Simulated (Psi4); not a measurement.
# P4 (SMILES P12P3P1P23): wB97X-V/def2-SVPD, part 2 of 2

Psi4 1.11.

### Step 3. The doublet cation at the same level

Input file job.py:

```python
import psi4

psi4.set_memory(1600000000)
psi4.set_num_threads(1)
psi4.set_output_file('p4.out', False)

molecule = psi4.geometry("""
1 2
P     -1.36967350    -0.18897261     2.11535942
P      2.44700636     0.20749193     0.59658654
P     -0.34959933    -2.06301401    -1.41691665
P     -0.72773353     2.04449469    -1.29484034
units au
symmetry c1
no_reorient
no_com
""")

options = {'reference': 'uks', 'puream': True, 'e_convergence': 1e-09, 'd_convergence': 1e-06, 'scf_type': 'pk', 'dft_radial_points': 99, 'dft_spherical_points': 590, 'maxiter': 150, 'level_shift': 0.3, 'level_shift_cutoff': 1e-09}
psi4.set_options(options)

energy_value, wavefunction = psi4.energy('wb97x-v/def2-SVPD', return_wfn=True)
print(f'wb97x-v/def2-SVPD energy: {energy_value:.10f} Eh')
```

On the command line:

```
$ python job.py
```

p4.out:

```text
Psi4 1.11 release

   => Loading Basis Set <=

    Name: DEF2-SVPD
    Role: ORBITAL
    Keyword: BASIS

         ---------------------------------------------------------
                                   SCF
                              UKS Reference
                        1 Threads,   1525 MiB Core
         ---------------------------------------------------------

  ==> Geometry <==

    Molecular point group: c1
    Full point group: C1

    Geometry (in Bohr), charge = 1, multiplicity = 2:

       Center              X                  Y                   Z               Mass
    ------------   -----------------  -----------------  -----------------  -----------------
         P           -1.369673500000    -0.188972610000     2.115359420000    30.973761998420
         P            2.447006360000     0.207491930000     0.596586540000    30.973761998420
         P           -0.349599330000    -2.063014010000    -1.416916650000    30.973761998420
         P           -0.727733530000     2.044494690000    -1.294840340000    30.973761998420

  Running in c1 symmetry.

  Rotational constants: A =      0.11413  B =      0.11412  C =      0.11412 [cm^-1]
  Rotational constants: A =   3421.49232  B =   3421.34429  C =   3421.28712 [MHz]
  Nuclear repulsion =  327.132424419381721

  Charge       = 1
  Multiplicity = 2
  Electrons    = 59
  Nalpha       = 30
  Nbeta        = 29

  ==> Algorithm <==

  SCF Algorithm Type is PK.
  DIIS enabled.
  MOM disabled.
  Fractional occupation disabled.
  Guess Type is SAD.
  Energy threshold   = 1.00e-09
  Density threshold  = 1.00e-06
  Integral threshold = 1.00e-12

  ==> Primary Basis <==

  Basis Set: DEF2-SVPD
    Blend: DEF2-SVPD
    Number of shells: 40
    Number of basis functions: 96
    Number of Cartesian functions: 104
    Spherical Harmonics?: true
    Max angular momentum: 2

  ==> DFT Potential <==

   => LibXC <=

    Version 7.1.2

   => Composite Functional: WB97X-V <=

    wB97X-V Hyb-GGA Exchange-Correlation Functional

    Deriv               =              1
    GGA                 =           TRUE
    Meta                =          FALSE

    Exchange Hybrid     =           TRUE
    MP2 Hybrid          =          FALSE

   => Exchange-Correlation Functionals <=

    1.0000   wB97X-V range-separated functional

   => Exact (HF) Exchange <=

    0.8330            HF,LR [omega = 0.3000]
    0.1670               HF

   => LibXC Density Thresholds  <==

    XC_HYB_GGA_XC_WB97X_V:  1.00E-14

   => VV10 Non-Local Parameters <=

    VV10 B              =     6.0000E+00
    VV10 C              =     1.0000E-02

   => Molecular Quadrature <=

    Radial Scheme          =       TREUTLER
    Pruning Scheme         =           NONE
    Nuclear Scheme         =       TREUTLER

    Blocking Scheme        =         OCTREE
    BS radius alpha        =              1
    Pruning alpha          =              1
    Radial Points          =             99
    Spherical Points       =            590
    Total Points           =         220233
    Total Blocks           =           1739
    Max Points             =            256
    Max Functions          =             93
    Weights Tolerance      =       1.00E-15

  ==> Integral Setup <==

  Using in-core PK algorithm.
   Calculation information:
      Number of atoms:                   4
      Number of AO shells:              40
      Number of primitives:             80
      Number of atomic orbitals:       104
      Number of basis functions:        96

      Integral cutoff                 1.00e-12
      Number of threads:                 1

  Performing in-core PK
  Using 32524488 doubles for integral storage.
  We computed 312145 shell quartets total.
  Whereas there are 336610 unique shell quartets.

  Computing range-separated integrals for PK
  We computed 312145 wK shell quartets total.
  Whereas there are 336610 wK unique shell quartets.

  ==> DiskJK: Disk-Based J/K Matrices <==

    J tasked:                  Yes
    K tasked:                  Yes
    wK tasked:                 Yes
    Omega:               3.000E-01
    Memory [MiB]:              648
    Schwarz Cutoff:          1E-12

  Cached 50.0% of DFT collocation blocks in 0.249 [GiB].

  Minimum eigenvalue in the overlap matrix is 1.4830269239E-03.
  Reciprocal condition number of the overlap matrix is 2.0257599547E-04.
    Using symmetric orthogonalization.

  ==> Pre-Iterations <==

  SCF Guess: Superposition of Atomic Densities via on-the-fly atomic UHF (no occupation information).

   -------------------------
    Irrep   Nso     Nmo
   -------------------------
     A         96      96
   -------------------------
    Total      96      96
   -------------------------

  ==> Iterations <==

                        Total Energy        Delta E     RMS |[F,P]|

   @UKS iter SAD: -1364.83339464047322   -1.36483e+03   0.00000e+00
   @UKS iter   1: -1364.41952193772818    4.13873e-01   2.36150e-03 DIIS/ADIIS/SHIFT
   @UKS iter   2: -1364.45637732538694   -3.68554e-02   6.33099e-04 DIIS/ADIIS/SHIFT
   @UKS iter   3: -1364.45890420845603   -2.52688e-03   1.95179e-04 DIIS/ADIIS/SHIFT
   @UKS iter   4: -1364.45938075468166   -4.76546e-04   8.13725e-05 DIIS/SHIFT
   @UKS iter   5: -1364.45950209112698   -1.21336e-04   3.62067e-05 DIIS/SHIFT
   @UKS iter   6: -1364.45953408230548   -3.19912e-05   1.77992e-05 DIIS/SHIFT
   @UKS iter   7: -1364.45954371462244   -9.63232e-06   8.25656e-06 DIIS/SHIFT
   @UKS iter   8: -1364.45954608240481   -2.36778e-06   4.02398e-06 DIIS/SHIFT
   @UKS iter   9: -1364.45954668008244   -5.97678e-07   2.29112e-06 DIIS/SHIFT
   @UKS iter  10: -1364.45954687952963   -1.99447e-07   1.40746e-06 DIIS/SHIFT
   @UKS iter  11: -1364.45954698093897   -1.01409e-07   9.06771e-07 DIIS/SHIFT
   @UKS iter  12: -1364.45954703048028   -4.95413e-08   5.79970e-07 DIIS/SHIFT
   @UKS iter  13: -1364.45954705208419   -2.16039e-08   3.69122e-07 DIIS/SHIFT
   @UKS iter  14: -1364.45954705923577   -7.15158e-09   2.32648e-07 DIIS/SHIFT
   @UKS iter  15: -1364.45954706171005   -2.47428e-09   1.40783e-07 DIIS/SHIFT
   @UKS iter  16: -1364.45954706245107   -7.41011e-10   7.50021e-08 DIIS/SHIFT
  Energy and wave function converged.

  ==> Post-Iterations <==

   Electrons on quadrature grid:
      Nalpha   =   30.0000002532 ; deviation = 2.532e-07
      Nbeta    =   29.0000002047 ; deviation = 2.047e-07
      Ntotal   =   59.0000004579 ; deviation = 4.579e-07

   @Spin Contamination Metric:   6.448757335E-03
   @S^2 Expected:                7.500000000E-01
   @S^2 Observed:                7.564487573E-01
   @S   Expected:                5.000000000E-01
   @S   Observed:                5.000000000E-01

    Orbital Energies [Eh]
    ---------------------

    Alpha Occupied:

       1A    -77.335331     2A    -77.335300     3A    -77.335293
       4A    -77.335288     5A     -6.927792     6A     -6.927663
       7A     -6.927656     8A     -6.927652     9A     -5.087186
      10A     -5.087168    11A     -5.087080    12A     -5.087036
      13A     -5.083867    14A     -5.083381    15A     -5.083356
      16A     -5.083345    17A     -5.081968    18A     -5.081926
      19A     -5.081862    20A     -5.081810    21A     -1.203564
      22A     -0.911638    23A     -0.901365    24A     -0.895155
      25A     -0.671584    26A     -0.615429    27A     -0.614790
      28A     -0.614004    29A     -0.604660    30A     -0.584375

    Alpha Virtual:

      31A      0.130649    32A      0.133950    33A      0.139537
      34A      0.152756    35A      0.156435    36A      0.158627
      37A      0.253209    38A      0.281504    39A      0.285136
      40A      0.286090    41A      0.287452    42A      0.346452
      43A      0.347806    44A      0.348615    45A      0.351527
      46A      0.358704    47A      0.382876    48A      0.382920
      49A      0.383035    50A      0.458254    51A      0.459354
      52A      0.468463    53A      0.469653    54A      0.471522
      55A      0.488133    56A      0.489553    57A      0.490675
      58A      0.493879    59A      0.495364    60A      0.497334
      61A      0.701176    62A      0.769846    63A      0.777554
      64A      0.779209    65A      0.782153    66A      0.785083
      67A      0.785985    68A      0.804544    69A      0.805253
      70A      0.806453    71A      0.886728    72A      0.886837
      73A      0.887111    74A      0.955156    75A      0.955236
      76A      0.974954    77A      0.975447    78A      0.976500
      79A      0.979401    80A      0.980211    81A      0.980715
      82A      1.028968    83A      1.030945    84A      1.032185
      85A      1.058370    86A      1.062058    87A      1.062951
      88A      1.067452    89A      1.073461    90A      1.296603
      91A      1.299293    92A      1.303483    93A      1.432203
      94A      1.548050    95A      1.553447    96A      1.556892

    Beta Occupied:

       1A    -77.334302     2A    -77.334272     3A    -77.334264
       4A    -77.334260     5A     -6.926771     6A     -6.926656
       7A     -6.926642     8A     -6.926626     9A     -5.083550
      10A     -5.083491    11A     -5.083243    12A     -5.083231
      13A     -5.083101    14A     -5.082841    15A     -5.082755
      16A     -5.082629    17A     -5.081430    18A     -5.081404
      19A     -5.081311    20A     -5.081274    21A     -1.192284
      22A     -0.886117    23A     -0.882845    24A     -0.877267
      25A     -0.665598    26A     -0.609506    27A     -0.605983
      28A     -0.600412    29A     -0.578652

    Beta Virtual:

      30A     -0.056087    31A      0.141673    32A      0.150769
      33A      0.156378    34A      0.160368    35A      0.160796
      36A      0.160958    37A      0.254034    38A      0.288137
      39A      0.291444    40A      0.293213    41A      0.295648
      42A      0.348838    43A      0.348872    44A      0.348951
      45A      0.359443    46A      0.359601    47A      0.385030
      48A      0.386086    49A      0.387830    50A      0.461626
      51A      0.462601    52A      0.472290    53A      0.472830
      54A      0.473142    55A      0.489070    56A      0.490388
      57A      0.491212    58A      0.497376    59A      0.497919
      60A      0.498761    61A      0.703874    62A      0.780241
      63A      0.781696    64A      0.786420    65A      0.786797
      66A      0.787073    67A      0.788494    68A      0.810494
      69A      0.811074    70A      0.812166    71A      0.891826
      72A      0.893025    73A      0.893746    74A      0.963011
      75A      0.965207    76A      0.983251    77A      0.983376
      78A      0.984032    79A      0.984680    80A      0.985437
      81A      0.985497    82A      1.034816    83A      1.035008
      84A      1.035376    85A      1.068818    86A      1.069567
      87A      1.070634    88A      1.071760    89A      1.075788
      90A      1.302964    91A      1.304055    92A      1.305674
      93A      1.434554    94A      1.553655    95A      1.556610
      96A      1.558471

    Final Occupation by Irrep:
              A
    DOCC [    29 ]
    SOCC [     1 ]
    NA   [    30 ]
    NB   [    29 ]

  @UKS Final Energy: -1364.45954706245107

   => Energetics <=

    Nuclear Repulsion Energy =            327.1324244193817208
    One-Electron Energy =               -2524.9501912296668706
    Two-Electron Energy =                 902.9363546295539891
    DFT Exchange-Correlation Energy =     -69.8186416599368584
    Empirical Dispersion Energy =           0.0000000000000000
    VV10 Nonlocal Energy =                  0.2405067782171384
    Total Energy =                      -1364.4595470624510654

  UHF NO Occupations:
  HONO-2 :   28  A 1.9989175
  HONO-1 :   29  A 1.9988843
  HONO-0 :   30  A 1.0000000
  LUNO+0 :   31  A 0.0011157
  LUNO+1 :   32  A 0.0010825
  LUNO+2 :   33  A 0.0003805
  LUNO+3 :   34  A 0.0002670

Computation Completed

Properties will be evaluated at   0.000000,   0.000000,   0.000000 [a0]

Properties computed using the SCF density matrix

 Multipole Moments:

 ------------------------------------------------------------------------------------
     Multipole            Electronic (a.u.)      Nuclear  (a.u.)        Total (a.u.)
 ------------------------------------------------------------------------------------

 L = 1.  Multiply by 2.5417464519 to convert [e a0] to [Debye]
 Dipole X            :          0.0000430            0.0000000            0.0000430
 Dipole Y            :          0.0000348            0.0000000            0.0000348
 Dipole Z            :         -0.0027726            0.0028345            0.0000620
 Magnitude           :                                                    0.0000831

 ------------------------------------------------------------------------------------

	total time  =         80 seconds =       1.33 minutes
```

On the terminal:

```text
wb97x-v/def2-SVPD energy: -1364.4595470625 Eh
```

It took 81 s on 1 thread of Intel Xeon Platinum 8259CL at 2.50GHz (Skylake/Cascade Lake), shared host; peak memory 0.72 GiB.

### Step 4. What came out

What follows sums up all 2 parts.

At wB97X-V/def2-SVPD:

| quantity | value |
| --- | --- |
| singlet P4: total energy | -1364.81720 Eh |
| singlet P4: dipole moment | 0.00 D |
| singlet P4: HOMO energy | -9.80 eV |
| singlet P4: LUMO energy | 1.37 eV |
| singlet P4: HOMO–LUMO gap | 11.17 eV |
| doublet cation: total energy | -1364.45955 Eh |
| doublet cation: HOMO energy (highest over α and β) | -15.75 eV |
| doublet cation: ⟨S²⟩ | 0.756 |
| vertical ionisation energy (to the doublet cation) | 9.732 eV |

In words: Removing an electron at fixed nuclei costs 9.73 eV (939 kJ/mol). −ε(HOMO) before ionisation, 9.80 eV, is 0.07 eV above this ionisation energy.
